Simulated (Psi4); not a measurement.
# C2Si: r2SCAN/def2-SVP (density fitting with cc-pvdz-jkfit, sweep point 2)

What is the vertical ionisation energy of C2Si at r2SCAN/def2-SVP (density fitting with cc-pvdz-jkfit, sweep point 2)? Input form: a Python script.

The results are computed with Psi4 1.11.

### Step 1. The system as given

The species is C2Si (3 atoms), meant as a singlet with charge 0. The coordinates come from a GFN2-xTB relaxation.

Bond lengths: C1–C2 1.259 Å, C2–Si3 1.781 Å. Angles: C1–C2–Si3 180.0°.

### Step 2. The energy at r2SCAN/def2-SVP (density fitting with cc-pvdz-jkfit, sweep point 2)

The input, calc.py:

```python
import psi4

psi4.set_memory('1600 MB')
psi4.set_num_threads(1)
psi4.set_output_file('run.log', False)

mol = psi4.geometry("""
0 1
C     -1.111830     0.737510    -0.522770
C     -0.135170     0.089220    -0.063600
Si     1.247000    -0.826740     0.586370
symmetry c1
""")

psi4.set_options({
    'basis': 'def2-SVP',
    'puream': True,
    'scf_type': 'df',
    'dft_radial_points': 99,
    'dft_spherical_points': 590,
    'df_basis_scf': 'cc-pvdz-jkfit',
})

energy_value, wavefunction = psi4.energy('r2scan', return_wfn=True)
print(f'total energy {energy_value:.8f} hartree = {energy_value * 27.211386:.5f} eV')
for k, v in sorted(psi4.core.scalar_variables().items()):
    print(f'{k:45s} {v:18.10f}')
```

Command:

```
python calc.py
```

run.log:

```text
[...]
  Running in c1 symmetry.
[...]
  Nuclear repulsion =   54.713062063293620
[...]
  Multiplicity = 1
[...]
  Nalpha       = 13
  Nbeta        = 13
[...]
    Number of basis functions: 46
[...]
   @DF-RKS iter   1:  -364.93373113893500   -2.56024e-01   1.43402e-02 ADIIS/DIIS
[...]
   @DF-RKS iter  10:  -365.28315979538542   -3.21086e-09   3.65139e-08 DIIS
[...]
    Orbital Energies [Eh]
    ---------------------
    Doubly Occupied:
       1A    -65.905507     2A    -10.073870     3A    -10.038340
       4A     -5.291577     5A     -3.639313     6A     -3.639313
       7A     -3.630208     8A     -0.708836     9A     -0.529261
      10A     -0.323058    11A     -0.284017    12A     -0.284017
      13A     -0.235575
[...]
  @DF-RKS Final Energy:  -365.28315979538542
   => Energetics <=
    Nuclear Repulsion Energy =             54.7130620632936200
    One-Electron Energy =                -610.6367656918325793
    Two-Electron Energy =                 222.0801352451368587
    DFT Exchange-Correlation Energy =     -31.4395914119832689
    Empirical Dispersion Energy =           0.0000000000000000
    VV10 Nonlocal Energy =                  0.0000000000000000
    Total Energy =                       -365.2831597953854157
[...]
 Multipole Moments:
 ------------------------------------------------------------------------------------
     Multipole            Electronic (a.u.)      Nuclear  (a.u.)        Total (a.u.)
 ------------------------------------------------------------------------------------
 L = 1.  Multiply by 2.5417464519 to convert [e a0] to [Debye]
 Dipole X            :          1.5589242            0.0207775            1.5797017
 Dipole Y            :         -0.9406316           -0.0125334           -0.9531649
 Dipole Z            :          0.0000000            0.0000000            0.0000000
 Magnitude           :                                                    1.8449880
[...]
```

The script printed:

```text
total energy -365.28315980 hartree = -9939.86106 eV
CURRENT ENERGY                                   -365.2831597954
CURRENT REFERENCE ENERGY                         -365.2831597954
DD SOLVATION ENERGY                                 0.0000000000
DFT FUNCTIONAL TOTAL ENERGY                      -365.2831597954
DFT TOTAL ENERGY                                 -365.2831597954
DFT VV10 ENERGY                                     0.0000000000
DFT XC ENERGY                                     -31.4395914120
GRID ELECTRONS ALPHA                               13.0000000168
GRID ELECTRONS BETA                                13.0000000168
GRID ELECTRONS TOTAL                               26.0000000336
NUCLEAR REPULSION ENERGY                           54.7130620633
ONE-ELECTRON ENERGY                              -610.6367656918
PCM POLARIZATION ENERGY                             0.0000000000
PE ENERGY                                           0.0000000000
SCF ITERATION ENERGY                             -365.2831597954
SCF ITERATIONS                                     10.0000000000
SCF TOTAL ENERGY                                 -365.2831597954
TWO-ELECTRON ENERGY                               222.0801352451
XC GRID RADIAL POINTS                              99.0000000000
XC GRID SPHERICAL POINTS                          590.0000000000
XC GRID TOTAL POINTS                           165811.0000000000
```

Wall time 11 s (1 thread of Intel Xeon Platinum 8259CL at 2.50GHz (Skylake/Cascade Lake), shared host); peak memory 0.71 GiB.

### Step 3. The doublet cation, same level

The input, calc.py:

```python
import psi4

psi4.set_memory(1600000000)
psi4.set_num_threads(1)
psi4.set_output_file('psi4.out', False)

m = psi4.geometry("""
1 2
C     -1.111830     0.737510    -0.522770
C     -0.135170     0.089220    -0.063600
Si     1.247000    -0.826740     0.586370
symmetry c1
""")

psi4.set_options({
    'basis': 'def2-SVP',
    'reference': 'uks',
    'puream': True,
    'scf_type': 'df',
    'dft_radial_points': 99,
    'dft_spherical_points': 590,
    'df_basis_scf': 'cc-pvdz-jkfit',
    'maxiter': 150,
})

result = psi4.energy("r2scan")
print('E =', round(result, 9))
```

Command:

```
python calc.py
```

psi4.out:

```text
[...]
  Running in c1 symmetry.
[...]
  Nuclear repulsion =   54.713062063293620
[...]
  Multiplicity = 2
[...]
  Nalpha       = 13
  Nbeta        = 12
[...]
    Number of basis functions: 46
[...]
   @DF-UKS iter   1:  -364.43328452445058    2.44423e-01   1.48587e-02 ADIIS/DIIS
[...]
   @DF-UKS iter  13:  -364.93854293105142   -3.80243e-09   3.98721e-07 DIIS
[...]
   @S^2 Observed:                8.672259062E-01
[...]
    Orbital Energies [Eh]
    ---------------------
    Alpha Occupied:
       1A    -66.160283     2A    -10.410426     3A    -10.312357
       4A     -5.542693     5A     -3.890144     6A     -3.890144
       7A     -3.881858     8A     -0.984810     9A     -0.782199
      10A     -0.630030    11A     -0.547428    12A     -0.547428
      13A     -0.533115
    Alpha Virtual:
      14A     -0.393485    15A     -0.393485    16A     -0.236775
      17A     -0.236775    18A     -0.160760    19A     -0.050720
      20A      0.105191    21A      0.163818    22A      0.176680
      23A      0.176683    24A      0.178652    25A      0.178652
[...]
  @DF-UKS Final Energy:  -364.93854293105142
   => Energetics <=
    Nuclear Repulsion Energy =             54.7130620632936200
    One-Electron Energy =                -603.7667299636140115
    Two-Electron Energy =                 215.2925043212444507
    DFT Exchange-Correlation Energy =     -31.1773793519754712
    Empirical Dispersion Energy =           0.0000000000000000
    VV10 Nonlocal Energy =                  0.0000000000000000
    Total Energy =                       -364.9385429310514155
[...]
 Multipole Moments:
 ------------------------------------------------------------------------------------
     Multipole            Electronic (a.u.)      Nuclear  (a.u.)        Total (a.u.)
 ------------------------------------------------------------------------------------
 L = 1.  Multiply by 2.5417464519 to convert [e a0] to [Debye]
 Dipole X            :          0.3277010            0.0207775            0.3484784
 Dipole Y            :         -0.1973585           -0.0125334           -0.2098919
 Dipole Z            :         -0.0000000            0.0000000           -0.0000000
 Magnitude           :                                                    0.4068069
[...]
```

The script printed:

```text
E = -364.938542931
```

Run time: 20 s. Hardware: 1 thread of Intel Xeon Platinum 8259CL at 2.50GHz (Skylake/Cascade Lake), shared host; peak memory 0.71 GiB.

### Step 4. Results

Level: r2SCAN/def2-SVP (density fitting with cc-pvdz-jkfit, sweep point 2).

| quantity | value |
| --- | --- |
| singlet C2Si: total energy | -365.28316 Eh |
| singlet C2Si: dipole moment | 4.69 D |
| singlet C2Si: HOMO energy | -6.41 eV |
| singlet C2Si: LUMO energy | -4.41 eV |
| singlet C2Si: HOMO–LUMO gap | 2.00 eV |
| doublet cation: total energy | -364.93854 Eh |
| doublet cation: HOMO energy (highest over α and β) | -14.47 eV |
| doublet cation: LUMO energy (lowest over α and β) | -11.53 eV |
| doublet cation: ⟨S²⟩ | 0.867 |
| vertical ionisation energy (to the doublet cation) | 9.378 eV |

Removing an electron at fixed nuclei costs 9.38 eV (216 kcal/mol). −ε(HOMO) before ionisation, 6.41 eV, is 2.97 eV below this ionisation energy. ⟨S²⟩ (doublet cation) is 0.87 where a pure doublet has 0.75: the reference is spin-contaminated.
